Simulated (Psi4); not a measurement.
# M06-L/aug-cc-pVDZ (density fitting with def2-universal-jkfit, sweep point 3) run of C2H4F2 (1,2-difluoroethane)

Aim: the vertical ionisation energy of C2H4F2 (1,2-difluoroethane) at M06-L/aug-cc-pVDZ (density fitting with def2-universal-jkfit, sweep point 3), from 2 runs. 

Program for the calculation: Psi4 1.11.

2 further runs of the same task are left out: 2 that didn't finish.

**1. The system as given**

The species is C2H4F2 (8 atoms), meant as a singlet with charge 0. SMILES: `FCCF`. The coordinates come from a PBE0-D4/def2-TZVP relaxation. This is one conformer, not always the lowest.

Bond lengths: F1–C2 1.378 Å, C2–C3 1.498 Å, C3–F4 1.378 Å, C2–H5 1.094 Å, C2–H6 1.095 Å, C3–H7 1.095 Å, C3–H8 1.094 Å. Some angles: F1–C2–C3 110.9°, C2–C3–F4 110.9°, F1–C2–H5 108.2°, F1–C2–H6 108.3°, C3–C2–H5 110.5°, C3–C2–H6 109.4°, C2–C3–H7 109.4°, C2–C3–H8 110.5°, F4–C3–H7 108.3°, F4–C3–H8 108.2°.

**2. A single-point energy at M06-L/aug-cc-pVDZ (density fitting with def2-universal-jkfit, sweep point 3)**

calc.py

```python
import psi4

psi4.set_memory('1600 MB')
psi4.set_num_threads(1)
psi4.core.set_output_file('output.dat', False)

m = psi4.geometry("""
0 1
F     -2.48001987     1.46561489     1.65163953
C     -0.21873580     1.35315729     0.36509509
C      0.41177132    -1.31540056    -0.33519962
F     -1.16809641    -2.17938335    -2.21636529
H     -0.38017510     2.52815120    -1.32815621
H      1.26658894     2.11263822     1.59088484
H      2.36007896    -1.40306496    -1.02948500
H      0.20860687    -2.56173163     1.30160556
units bohr
symmetry c1
""")

psi4.set_options({
    'reference': 'rks',
    'puream': True,
    'scf_type': 'df',
    'dft_radial_points': 99,
    'dft_spherical_points': 590,
    'df_basis_scf': 'def2-universal-jkfit',
})

E, wfn = psi4.energy('m06-l/aug-cc-pVDZ', return_wfn=True)
print(f'total energy {E:.8f} hartree = {E * 27.211386:.5f} eV')
```

Started as:

```bash
$ python calc.py
```

output.dat:

```text
=> Loading Basis Set <=

    Name: AUG-CC-PVDZ
    Role: ORBITAL
    Keyword: BASIS

         ---------------------------------------------------------
                                   SCF
                              RKS Reference
                        1 Threads,   1525 MiB Core
         ---------------------------------------------------------

  ==> Geometry <==

    Molecular point group: c1
    Full point group: C1

    Geometry (in Bohr), charge = 0, multiplicity = 1:

       Center              X                  Y                   Z               Mass
    ------------   -----------------  -----------------  -----------------  -----------------
         F           -1.518159457729     1.653808954308     1.800532299316    18.998403162730
         C            0.743124612271     1.541351354308     0.513987859316    12.000000000000
         C            1.373631732271    -1.127206495692    -0.186306850684    12.000000000000
         F           -0.206235997729    -1.991189285692    -2.067472520684    18.998403162730
         H            0.581685312271     2.716345264308    -1.179263440684     1.007825032230
         H            2.228449352271     2.300832284308     1.739777609316     1.007825032230
         H            3.321939372271    -1.214870895692    -0.880592230684     1.007825032230
         H            1.170467282271    -2.373537565692     1.450498329316     1.007825032230

  Running in c1 symmetry.

  Rotational constants: A =      0.58655  B =      0.16734  C =      0.14665 [cm^-1]
  Rotational constants: A =  17584.32771  B =   5016.81768  C =   4396.49837 [MHz]
  Nuclear repulsion =  128.134632075241342

  Charge       = 0
  Multiplicity = 1
  Electrons    = 34
  Nalpha       = 17
  Nbeta        = 17

  ==> Algorithm <==

  SCF Algorithm Type is DF.
  DIIS enabled.
  MOM disabled.
  Fractional occupation disabled.
  Guess Type is SAD.
  Energy threshold   = 1.00e-06
  Density threshold  = 1.00e-06
  Integral threshold = 1.00e-12

  ==> Primary Basis <==

  Basis Set: AUG-CC-PVDZ
    Blend: AUG-CC-PVDZ
    Number of shells: 56
    Number of basis functions: 128
    Number of Cartesian functions: 136
    Spherical Harmonics?: true
    Max angular momentum: 2

  ==> DFT Potential <==

   => LibXC <=

    Version 7.1.2

   => Composite Functional: M06-L <=

    M06-L Meta-GGA XC Functional

    Deriv               =              1
    GGA                 =           TRUE
    Meta                =           TRUE

    Exchange Hybrid     =          FALSE
    MP2 Hybrid          =          FALSE

   => Exchange Functionals <=

    1.0000   XC_MGGA_X_M06_L

   => Correlation Functionals <=

    1.0000   XC_MGGA_C_M06_L

   => LibXC Density Thresholds  <==

    XC_MGGA_C_M06_L:  1.00E-12
    XC_MGGA_X_M06_L:  1.00E-15

   => Molecular Quadrature <=

    Radial Scheme          =       TREUTLER
    Pruning Scheme         =           NONE
    Nuclear Scheme         =       TREUTLER

    Blocking Scheme        =         OCTREE
    BS radius alpha        =              1
    Pruning alpha          =              1
    Radial Points          =             99
    Spherical Points       =            590
    Total Points           =         447181
    Total Blocks           =           3182
    Max Points             =            256
    Max Functions          =            128
    Weights Tolerance      =       1.00E-15

   => Loading Basis Set <=

    Name: DEF2-UNIVERSAL-JKFIT
    Role: JKFIT
    Keyword: DF_BASIS_SCF

  ==> Integral Setup <==

  DFHelper Memory: AOs need 0.050 GiB; user supplied 0.050 GiB.
  SCF_SUBTYPE=INCORE selected. In-core MEM_DF algorithm will be used.
  Using in-core AOs.

  ==> MemDFJK: Density-Fitted J/K Matrices <==

    J tasked:                   Yes
    K tasked:                    No
    wK tasked:                   No
    Memory [MiB]:                51
    Algorithm:                 Core
    Schwarz Cutoff:           1E-12
    Mask sparsity (%):       0.0000
    Fitting Condition:        1E-10

   => Auxiliary Basis Set <=

  Basis Set: DEF2-UNIVERSAL-JKFIT
    Blend: DEF2-UNIVERSAL-JKFIT
    Number of shells: 124
    Number of basis functions: 376
    Number of Cartesian functions: 444
    Spherical Harmonics?: true
    Max angular momentum: 4

  Cached 25.0% of DFT collocation blocks in 0.953 [GiB].

  Minimum eigenvalue in the overlap matrix is 1.3385341269E-04.
  Reciprocal condition number of the overlap matrix is 1.2236342634E-05.
    Using symmetric orthogonalization.

  ==> Pre-Iterations <==

  SCF Guess: Superposition of Atomic Densities via on-the-fly atomic UHF (no occupation information).

   -------------------------
    Irrep   Nso     Nmo
   -------------------------
     A        128     128
   -------------------------
    Total     128     128
   -------------------------

  ==> Iterations <==

                           Total Energy        Delta E     RMS |[F,P]|

   @DF-RKS iter SAD:  -277.73359846884256   -2.77734e+02   0.00000e+00
   @DF-RKS iter   1:  -278.06284748417880   -3.29249e-01   5.14027e-03 ADIIS/DIIS
   @DF-RKS iter   2:  -277.95280208505426    1.10045e-01   6.26049e-03 ADIIS/DIIS
   @DF-RKS iter   3:  -278.28487633021996   -3.32074e-01   4.13687e-04 ADIIS/DIIS
   @DF-RKS iter   4:  -278.28615002180402   -1.27369e-03   1.13013e-04 ADIIS/DIIS
   @DF-RKS iter   5:  -278.28622750480349   -7.74830e-05   4.74338e-05 DIIS
   @DF-RKS iter   6:  -278.28623431673884   -6.81194e-06   3.32330e-05 DIIS
   @DF-RKS iter   7:  -278.28624075900552   -6.44227e-06   2.40559e-06 DIIS
   @DF-RKS iter   8:  -278.28624080833907   -4.93336e-08   4.22429e-07 DIIS
  Energy and wave function converged.

  ==> Post-Iterations <==

   Electrons on quadrature grid:
      Ntotal   =   34.0000007905 ; deviation = 7.905e-07

    Orbital Energies [Eh]
    ---------------------

    Doubly Occupied:

       1A    -24.512816     2A    -24.512812     3A    -10.146261
       4A    -10.146095     5A     -1.193240     6A     -1.184035
       7A     -0.744189     8A     -0.608824     9A     -0.490550
      10A     -0.488570    11A     -0.464706    12A     -0.433741
      13A     -0.424898    14A     -0.360844    15A     -0.316148
      16A     -0.314508    17A     -0.299813

    Virtual:

      18A     -0.009138    19A      0.011453    20A      0.017071
      21A      0.019845    22A      0.039307    23A      0.048991
      24A      0.071098    25A      0.089610    26A      0.096804
      27A      0.105231    28A      0.108773    29A      0.119748
      30A      0.121535    31A      0.139127    32A      0.163771
      33A      0.165047    34A      0.196021    35A      0.203714
      36A      0.208539    37A      0.252963    38A      0.254352
      39A      0.260896    40A      0.272652    41A      0.289075
      42A      0.303056    43A      0.304333    44A      0.338506
      45A      0.359815    46A      0.373035    47A      0.374724
      48A      0.382527    49A      0.401817    50A      0.416721
      51A      0.417868    52A      0.460943    53A      0.477214
      54A      0.485833    55A      0.505690    56A      0.518431
      57A      0.556029    58A      0.571872    59A      0.576499
      60A      0.597983    61A      0.617113    62A      0.637283
      63A      0.639664    64A      0.654134    65A      0.688586
      66A      0.711203    67A      0.747791    68A      0.770817
      69A      0.820041    70A      0.883388    71A      0.952771
      72A      0.954242    73A      1.049125    74A      1.118670
      75A      1.166814    76A      1.167773    77A      1.201722
      78A      1.217355    79A      1.270931    80A      1.282276
      81A      1.352513    82A      1.369268    83A      1.399891
      84A      1.404558    85A      1.470383    86A      1.473185
      87A      1.515840    88A      1.561319    89A      1.569368
      90A      1.625504    91A      1.629527    92A      1.635591
      93A      1.681752    94A      1.682897    95A      1.770366
      96A      1.816153    97A      1.830852    98A      1.833460
      99A      1.891803   100A      1.925825   101A      1.934365
     102A      1.974124   103A      2.002960   104A      2.146864
     105A      2.160165   106A      2.214941   107A      2.328343
     108A      2.340498   109A      2.382213   110A      2.438073
     111A      2.482059   112A      2.602600   113A      2.632977
     114A      2.656564   115A      2.665870   116A      2.724357
     117A      3.273828   118A      3.356820   119A      4.548915
     120A      4.571191   121A      4.597452   122A      4.629411
     123A      4.657054   124A      4.666254   125A      4.696155
     126A      4.710289   127A      4.737821   128A      4.773406

    Final Occupation by Irrep:
              A
    DOCC [    17 ]
    NA   [    17 ]
    NB   [    17 ]

  @DF-RKS Final Energy:  -278.28624080833907

   => Energetics <=

    Nuclear Repulsion Energy =            128.1346320752413419
    One-Electron Energy =                -638.0308596024411827
    Two-Electron Energy =                 264.8749257802651300
    DFT Exchange-Correlation Energy =     -33.2649390614044052
    Empirical Dispersion Energy =           0.0000000000000000
    VV10 Nonlocal Energy =                  0.0000000000000000
    Total Energy =                       -278.2862408083390733

Computation Completed

Properties will be evaluated at   0.000000,   0.000000,   0.000000 [a0]

Properties computed using the SCF density matrix

 Multipole Moments:

 ------------------------------------------------------------------------------------
     Multipole            Electronic (a.u.)      Nuclear  (a.u.)        Total (a.u.)
 ------------------------------------------------------------------------------------

 L = 1.  Multiply by 2.5417464519 to convert [e a0] to [Debye]
 Dipole X            :         -3.5042187            4.4835203            0.9793016
 Dipole Y            :         -0.6856142            0.8772153            0.1916010
 Dipole Z            :         -0.5424465            0.6940443            0.1515979
 Magnitude           :                                                    1.0093188

 ------------------------------------------------------------------------------------

	total time  =         53 seconds =       0.88 minutes
```

The script printed:

```text
total energy -278.28624081 hartree = -7572.55432 eV
```

Run time: 55 s. Hardware: 1 thread of Intel Xeon at 2.70GHz, shared host; peak memory 1.3 GiB.

[end of part 1 of 2]
